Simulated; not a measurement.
## Telling isomers of C3H3O− apart by their spectra

These gas-phase data were calculated for one isomer of C3H3O− at B3LYP-D3(BJ)/def2-SVPD (harmonic, unscaled wavenumbers; equilibrium rotational constants with average atomic masses):

| Item | Value |
| --- | --- |
| rotational constants | 124.1, 3.769, 3.744 GHz |
| all wavenumbers above 1500 cm⁻¹ | 2910, 2879, 2873, 2226 |

Candidates:

(1) `C=C=C[O-]`, a singlet
(2) `CC#C[O-]`, a singlet
(3) `[H]/[C-]=C/C=O`, a singlet

Task: Which candidate do the data belong to?

Result: Candidate (2). The band at 2226 cm⁻¹ lies where the C≡C stretch is expected; (1), (3) have no mode between 2050 and 2400 cm⁻¹.

The same quantities for all candidates:

```tsv
	rotational constants (GHz)	wavenumbers above 1500 cm⁻¹	E above the lowest, B3LYP-D3(BJ)/def2-SVPD (kcal/mol)
(1)	48.77, 4.51, 4.344	2997, 2930, 2706, 1825, 1544	10.1
(2)	124.1, 3.769, 3.744	2910, 2879, 2873, 2226	0.0
(3)	56.03, 4.737, 4.368	2939, 2860, 2845, 1679, 1502	18.6
```

Harmonic stretches to hydrogen usually lie a few per cent above observed fundamentals. Each candidate is one conformer. Programs: an electronic-structure code.

Run times: 6 timed runs behind this (inputs of 7 atoms) needed 7.8 to 47 s of wall time each (median 30 s), on 2 threads of Arm Neoverse V1. Launch command: `dft run input.yaml --threads 2 --pin off --max-ram 4350MiB --events-out events.jsonl --progress --plain --runs-dir runs`. The hosts were shared, so the times are rough. The program was a development build.
